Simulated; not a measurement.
HgO (Pnma, No. 62), treated with r²SCAN (plane waves, PAW).

Numerical settings: plane-wave cutoff 560 eV, 6×6×10 k mesh (along the axes of the cell as run), Fermi–Dirac smearing 0.01 eV, scalar-relativistic PAW data made under PBE.

Computed at the level's own relaxed cell.

Task: What does this level give for the band gap and direct gap at Γ?

Result: 
* **band gap**: 1.62 eV (on the SCF k mesh)
* **direct gap at Γ**: 2.33 eV

Note: the cell has widely spaced layers and the level no dispersion term, so their spacing and the moduli can rest on weak binding.

Spin–orbit coupling is not included.

The computed numbers hold no vibrational or temperature effects.
